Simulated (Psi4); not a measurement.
# SiN2H5 (SMILES N[SiH]N) at UPBE/def2-SVPD

Aim: the vertical electron affinity of SiN2H5 at UPBE/def2-SVPD, from 2 runs. 

The calculation is run with Psi4 1.11.

## 1. The structure to begin with

SiN2H5: 8 atoms, total charge 0, spin state doublet. As SMILES, `N[SiH]N`. The coordinates come from a PBE0-D4/def2-TZVP relaxation. This is one conformer, not always the lowest.

Bond lengths: N1–Si2 1.713 Å, Si2–N3 1.720 Å, N1–H4 1.008 Å, N1–H5 1.005 Å, Si2–H6 1.504 Å, N3–H7 1.008 Å, N3–H8 1.008 Å. Angles: N1–Si2–N3 106.1°, N1–Si2–H6 117.2°, N3–Si2–H6 103.6°, Si2–N1–H4 122.2°, Si2–N1–H5 121.8°, Si2–N3–H7 120.2°, Si2–N3–H8 119.6°, H4–N1–H5 112.8°, H7–N3–H8 111.5°.

## 2. Energy and gradient at UPBE/def2-SVPD

The input, h5n2si.xyz:

```xyz
8
H5N2Si
N     -1.027000     0.622100    -0.768300
Si     0.527700     0.579900    -0.050700
N      0.789500    -1.052600     0.425100
H     -1.817900     0.144500    -0.364600
H     -1.296600     1.349400    -1.406800
H      0.716400     1.354100     1.225100
H      0.730800    -1.794000    -0.255200
H      1.468900    -1.260500     1.139500
```

The input, h5n2si_ase.py:

```python
import numpy as np
from ase.calculators.psi4 import Psi4
from ase.io import read

atoms = read('h5n2si.xyz')
calc = Psi4(atoms=atoms, method='pbe', basis='def2-SVPD', memory='2200MB', num_threads=1, charge=0, multiplicity=2, label='psi4-calc', reference='uks')
calc.psi4.set_options({'puream': True, 'e_convergence': 1e-09, 'd_convergence': 1e-08, 'scf_type': 'pk', 'dft_radial_points': 99, 'dft_spherical_points': 590, 'maxiter': 100})
atoms.calc = calc

forces = atoms.get_forces()
print(f'energy: {atoms.get_potential_energy():.6f} eV')
print('forces / eV A^-1')
print(np.round(forces, 5))
```

Started as:

```bash
$ python h5n2si_ase.py
```

psi4-calc.dat:

```text
[...]
  Running in c1 symmetry.
[...]
  Nuclear repulsion =  111.028710907775093
[...]
  Multiplicity = 2
[...]
  Nalpha       = 17
  Nbeta        = 16
[...]
    Number of basis functions: 104
[...]
   @UKS iter   1:  -400.98063468417740    1.52818e-01   1.09661e-02 ADIIS/DIIS
[...]
   @UKS iter  14:  -401.55846029102395   -6.82121e-13   1.96331e-09 DIIS
[...]
   @S^2 Observed:                7.517399055E-01
[...]
    Orbital Energies [Eh]
    ---------------------
    Alpha Occupied:
       1A    -65.414384     2A    -13.984828     3A    -13.976958
       4A     -5.059769     5A     -3.476201     6A     -3.474635
       7A     -3.473312     8A     -0.776852     9A     -0.754077
      10A     -0.479012    11A     -0.451061    12A     -0.442941
      13A     -0.369231    14A     -0.324341    15A     -0.261316
      16A     -0.225201    17A     -0.143082
    Alpha Virtual:
      18A     -0.005002    19A      0.000762    20A      0.040990
      21A      0.056842    22A      0.065446    23A      0.072610
      24A      0.076199    25A      0.097900    26A      0.113089
[...]
  @UKS Final Energy:  -401.55846029102395
   => Energetics <=
    Nuclear Repulsion Energy =            111.0287109077750927
    One-Electron Energy =                -773.3932433440784280
    Two-Electron Energy =                 297.1205271652604551
    DFT Exchange-Correlation Energy =     -36.3144550199810965
    Empirical Dispersion Energy =           0.0000000000000000
    VV10 Nonlocal Energy =                  0.0000000000000000
    Total Energy =                       -401.5584602910239482
[...]
 Multipole Moments:
 ------------------------------------------------------------------------------------
     Multipole            Electronic (a.u.)      Nuclear  (a.u.)        Total (a.u.)
 ------------------------------------------------------------------------------------
 L = 1.  Multiply by 2.5417464519 to convert [e a0] to [Debye]
 Dipole X            :          0.8220263           -1.0399584           -0.2179321
 Dipole Y            :          0.5613170           -0.9494806           -0.3881636
 Dipole Z            :         -0.8049034            0.7702429           -0.0346604
 Magnitude           :                                                    0.4465050
[...]
  -Total Gradient:
     Atom            X                  Y                   Z
    ------   -----------------  -----------------  -----------------
       1        0.003349021521     0.001529628262     0.003718101658
       2       -0.013225893149    -0.013617131183     0.003205838921
       3        0.003479735131     0.004706086795    -0.004285080000
       4        0.009867131788     0.006025009964    -0.003979645616
       5        0.003557296822    -0.008067325288     0.007558200157
       6       -0.000609002632    -0.002595501501    -0.005211727536
       7        0.001043400841     0.008926588653     0.007089235486
       8       -0.007450011608     0.003095378687    -0.008102634699
[...]
```

Standard output:

```text
energy: -10926.962274 eV
forces / eV A^-1
[[-0.17221 -0.07866 -0.19119]
 [ 0.6801   0.70022 -0.16485]
 [-0.17894 -0.242    0.22035]
 [-0.50739 -0.30982  0.20464]
 [-0.18292  0.41484 -0.38866]
 [ 0.03132  0.13347  0.268  ]
 [-0.05365 -0.45902 -0.36454]
 [ 0.38309 -0.15917  0.41665]]
```

Wall time 65 s (1 thread of Intel Xeon Platinum 8259CL at 2.50GHz (Skylake/Cascade Lake), shared host); peak memory 1.1 GiB.

## 3. The singlet anion at the same level

The input, job.in:

```
memory 2200 MB

molecule {
  -1 1
  N     -1.027000     0.622100    -0.768300
  Si     0.527700     0.579900    -0.050700
  N      0.789500    -1.052600     0.425100
  H     -1.817900     0.144500    -0.364600
  H     -1.296600     1.349400    -1.406800
  H      0.716400     1.354100     1.225100
  H      0.730800    -1.794000    -0.255200
  H      1.468900    -1.260500     1.139500
  units angstrom
  symmetry c1
  no_reorient
  no_com
}

set {
  basis                def2-SVPD
  puream               true
  e_convergence        1e-09
  d_convergence        1e-08
  scf_type             pk
  dft_radial_points    99
  dft_spherical_points 590
}

e_tot, wfn = gradient('pbe', return_wfn=True)
oeprop(wfn, 'DIPOLE', 'MULLIKEN_CHARGES', 'WIBERG_LOWDIN_INDICES', title='PBE')
```

Started as:

```bash
$ psi4 job.in job.out -n 1
```

job.out (excerpt; [...] marks lines left out):

```text
[...]
  Running in c1 symmetry.
[...]
  Nuclear repulsion =  111.028710907775093
[...]
  Multiplicity = 1
[...]
  Nalpha       = 17
  Nbeta        = 17
[...]
    Number of basis functions: 104
[...]
   @RKS iter   1:  -400.80727712107989    3.26175e-01   1.17807e-02 ADIIS/DIIS
[...]
   @RKS iter  13:  -401.54913864586490   -3.35376e-12   7.01472e-09 DIIS
[...]
  @RKS Final Energy:  -401.54913864586490
   => Energetics <=
    Nuclear Repulsion Energy =            111.0287109077750927
    One-Electron Energy =                -780.2737251230159927
    Two-Electron Energy =                 304.2087025809336183
    DFT Exchange-Correlation Energy =     -36.5128270115576541
    Empirical Dispersion Energy =           0.0000000000000000
    VV10 Nonlocal Energy =                  0.0000000000000000
    Total Energy =                       -401.5491386458649004
[...]
  -Total Gradient:
     Atom            X                  Y                   Z
    ------   -----------------  -----------------  -----------------
       1        0.021160254429     0.006775987469     0.002735655002
       2       -0.060456387354    -0.055276749732     0.046006626547
       3        0.014294592311     0.033967008455    -0.022196188584
       4        0.025072779871     0.009624965384    -0.009784825253
       5       -0.000248429786    -0.006942301307     0.007125106454
       6        0.009769874234     0.003816430242    -0.023148777388
       7       -0.003084021088     0.004646064347     0.007279944994
       8       -0.006497004270     0.003391264696    -0.008024813209
[...]
 Multipole Moments:
 ------------------------------------------------------------------------------------
     Multipole            Electronic (a.u.)      Nuclear  (a.u.)        Total (a.u.)
[...]
  Mulliken Charges: (a.u.)
   Center  Symbol    Alpha    Beta     Spin     Total
       1     N     3.54708  3.54708  0.00000 -0.09416
       2    SI     7.31897  7.31897  0.00000 -0.63794
       3     N     3.47673  3.47673  0.00000  0.04653
       4     H     0.53371  0.53371  0.00000 -0.06743
       5     H     0.50728  0.50728  0.00000 -0.01457
       6     H     0.51661  0.51661  0.00000 -0.03321
       7     H     0.52971  0.52971  0.00000 -0.05942
       8     H     0.56990  0.56990  0.00000 -0.13981
   Total alpha = 17.00000, Total beta = 17.00000, Total charge = -1.00000
[...]
```

It took 43 s on 1 thread of Intel Xeon Platinum 8259CL at 2.50GHz (Skylake/Cascade Lake), shared host; peak memory 1.1 GiB.

## 4. Results

Level: UPBE/def2-SVPD.

| quantity | value |
| --- | --- |
| doublet SiN2H5: total energy | -401.55846 Eh |
| doublet SiN2H5: dipole moment | 1.13 D |
| doublet SiN2H5: HOMO energy (highest over α and β) | -3.89 eV |
| doublet SiN2H5: LUMO energy (lowest over α and β) | -2.29 eV |
| doublet SiN2H5: ⟨S²⟩ | 0.752 |
| doublet SiN2H5: largest force on an atom | 0.990 eV/Å |
| singlet anion: total energy | -401.54914 Eh |
| singlet anion: HOMO energy | 2.72 eV |
| singlet anion: LUMO energy | 4.11 eV |
| singlet anion: HOMO–LUMO gap (to an unbound level, set by the basis) | 1.39 eV |
| singlet anion: largest force on an atom | 4.831 eV/Å |
| vertical electron affinity (to the singlet anion) | -0.254 eV |

In words: The anion lies 0.25 eV (24.5 kJ/mol) above the neutral: the electron isn't bound at this level, and such a value depends on the basis. The largest force (doublet SiN2H5) is 0.99 eV/Å: the shape isn't a stationary point for this species at this level. Mulliken charges (singlet anion) run from -0.64 on Si2 to +0.05 on N3; in a basis this large or diffuse they mean little. The HOMO (singlet anion) lies at positive energy, 2.72 eV, as semi-local functionals often give for anions; only total energies tell whether the electron is bound.
